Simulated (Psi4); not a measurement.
# CH3BO (Borane carbonyl), step by step, part 2 of 2

Psi4 1.11. Earlier steps stand in the parts before.

## (3) Vibrational wavenumbers at MP2/aug-cc-pVDZ (density fitting, density fitting for correlation) (run 2)

Input file calc.in:

```
memory 1600 MB

molecule molecule1 {
  B     -0.53756472     0.89670528    -0.39178180
  C      1.03468175    -1.40209931     0.60000883
  O      2.18786255    -3.08950757     1.32664821
  H     -2.71793828     0.23462273    -0.09532157
  H      0.11081921     1.09436685    -2.58733553
  H      0.12355596     2.63411192     0.95900199
  units bohr
}

set {
  t                          298.15
  freeze_core                true
  rotational_symmetry_number 3
}

frequency('mp2/aug-cc-pVDZ')
```

Run with:

```console
$ psi4 -n 1 calc.in calc.out
```

calc.out, cut to the lines that bear on the results:

```text
[...]
  Running in c1 symmetry.
[...]
  Nuclear repulsion =   55.656254705550033
[...]
  Multiplicity = 1
[...]
  Nalpha       = 11
  Nbeta        = 11
[...]
    Number of basis functions: 96
[...]
   @DF-RHF iter   1:  -139.08117672700115   -1.00720e+00   3.63742e-03 DIIS/ADIIS
[...]
   @DF-RHF iter  13:  -139.15525361210121   -5.68434e-14   9.77873e-11 DIIS
[...]
  @DF-RHF Final Energy:  -139.15525361210121
   => Energetics <=
    Nuclear Repulsion Energy =             55.6635427511449663
    One-Electron Energy =                -297.8955387263314378
    Two-Electron Energy =                 103.0767423630852733
    Total Energy =                       -139.1552536121012054
[...]
  -Total Gradient:
     Atom            X                  Y                   Z
    ------   -----------------  -----------------  -----------------
       1        0.000307749826     0.000293335417    -0.000425032354
       2        0.000027574612    -0.000059082503    -0.000008973641
       3       -0.000047944623     0.000070815397    -0.000034940295
       4       -0.000002853409     0.000006362634     0.000023257917
       5       -0.000159264117    -0.000013252190     0.000796590938
       6       -0.000125262289    -0.000298178755    -0.000350902565
[...]
  ==> Harmonic Vibrational Analysis <==
[...]
  Freq [cm^-1]                 299.1692            299.3477            691.6797
[...]
  IR activ [km/mol]            18.6104             18.6057             15.5219
[...]
  Freq [cm^-1]                 830.5369            830.5853           1105.3535
[...]
  IR activ [km/mol]             1.1936              1.1932             41.4689
[...]
  Freq [cm^-1]                1142.8917           1142.9844           2123.3173
[...]
  IR activ [km/mol]             1.3406              1.3408             484.6785
[...]
  Freq [cm^-1]                2497.5144           2582.3826           2582.6820
[...]
  IR activ [km/mol]             9.2426             110.6179            110.5584
[...]
  Total E_0, Enthalpy at 0 [K]                                                         -139.54417744 [Eh]
[...]
  Total H, Enthalpy at  298.15 [K]                                                     -139.53923544 [Eh]
[...]
  Total G, Gibbs energy at  298.15 [K]                                                 -139.56765233 [Eh]
[...]
```

The script printed:

```text
Warning: used thermodynamics relations inappropriate for low-frequency modes: ['299.1692' '299.3477']
```

Run time: 47 s. Hardware: 1 thread of Intel Xeon 6975P-C (Granite Rapids), shared host; peak memory 0.27 GiB.

## (4) The energy at CCSD(T)/cc-pVDZ (run 3)

Input file job.inp:

```
memory 1600 MB

molecule system {
  0 1
  B     -0.284467     0.474516    -0.207322
  C      0.547530    -0.741959     0.317511
  O      1.157767    -1.634897     0.702032
  H     -1.438271     0.124157    -0.050442
  H      0.058643     0.579114    -1.369159
  H      0.065383     1.393912     0.507482
}

set {
  scf_type    pk
  freeze_core true
}

energy('ccsd(t)/cc-pVDZ')
```

Run with:

```console
$ psi4 job.inp job.out -n 1
```

job.out, cut to the lines that bear on the results:

```text
[...]
  Running in c1 symmetry.
[...]
  Nuclear repulsion =   55.656254630189366
[...]
  Multiplicity = 1
[...]
  Nalpha       = 11
  Nbeta        = 11
[...]
    Number of basis functions: 57
[...]
   @RHF iter   1:  -139.08411744056193   -9.58649e-01   5.88689e-03 DIIS/ADIIS
[...]
   @RHF iter  11:  -139.15014000123190   -1.47793e-12   1.84760e-09 DIIS
[...]
    Orbital Energies [Eh]
    ---------------------
    Doubly Occupied:
       1A    -20.720834     2A    -11.453065     3A     -7.571360
       4A     -1.559221     5A     -0.898148     6A     -0.793073
       7A     -0.682206     8A     -0.682202     9A     -0.556233
      10A     -0.469387    11A     -0.469291
[...]
  @RHF Final Energy:  -139.15014000123190
   => Energetics <=
    Nuclear Repulsion Energy =             55.6562546301893661
    One-Electron Energy =                -297.9027475336518478
    Two-Electron Energy =                 103.0963529022305636
    Total Energy =                       -139.1501400012319039
[...]
 Multipole Moments:
 ------------------------------------------------------------------------------------
     Multipole            Electronic (a.u.)      Nuclear  (a.u.)        Total (a.u.)
 ------------------------------------------------------------------------------------
 L = 1.  Multiply by 2.5417464519 to convert [e a0] to [Debye]
 Dipole X            :          2.2360735           -1.8700846            0.3659889
 Dipole Y            :         -3.2694613            2.7346190           -0.5348423
 Dipole Z            :          1.4098160           -1.1788788            0.2309373
 Magnitude           :                                                    0.6879943
[...]
      * MP2 total energy                      = -139.559842386524991
[...]
      * CCSD total energy                     = -139.583023808926043
[...]
      * CCSD(T) total energy                  = -139.599029994811275
[...]
```

Wall time 6.9 s (1 thread of Intel Xeon 6975P-C (Granite Rapids), shared host); peak memory 0.27 GiB.

## (5) Summary of results

What follows sums up all 2 parts.

| quantity | value |
| --- | --- |
| run 1, MP2/aug-cc-pVDZ: total energy at the end | -139.58092 Eh |
| run 1, MP2/aug-cc-pVDZ: correlation energy (3 core orbitals frozen) | -425.7 mEh |
| run 2, MP2/aug-cc-pVDZ: correlation energy | -425.7 mEh |
| run 2, MP2/aug-cc-pVDZ: lowest harmonic wavenumber | 299 cm⁻¹ |
| run 2, MP2/aug-cc-pVDZ: highest harmonic wavenumber | 2583 cm⁻¹ |
| run 2, MP2/aug-cc-pVDZ: zero-point energy | 96.5 kJ/mol |
| run 2, MP2/aug-cc-pVDZ: ideal-gas entropy at 298.15 K (symmetry number 3 as used) | 59.8 cal/(mol K) |
| run 3, CCSD(T)/cc-pVDZ: total energy | -139.59903 Eh |
| run 3, CCSD(T)/cc-pVDZ: HOMO energy (Hartree–Fock orbitals) | -12.77 eV |
| run 3, CCSD(T)/cc-pVDZ: LUMO energy (Hartree–Fock orbitals) | 2.70 eV |
| run 3, CCSD(T)/cc-pVDZ: HOMO–LUMO gap (Hartree–Fock orbitals) | 15.47 eV |
| run 3, CCSD(T)/cc-pVDZ: correlation energy (3 core orbitals frozen) | -448.9 mEh |
| run 3, CCSD(T)/cc-pVDZ: (T) correction | -16.01 mEh |
| run 3, CCSD(T)/cc-pVDZ: T1 diagnostic | 0.019 |

**Reading.** The optimisation (run 1, MP2/aug-cc-pVDZ) took 9 steps and changed the energy by -0.960 eV. All 12 modes (run 2, MP2/aug-cc-pVDZ) are real, so the shape is a minimum at this level. The triples (run 3, CCSD(T)/cc-pVDZ) make up 3.6 % of the correlation energy.
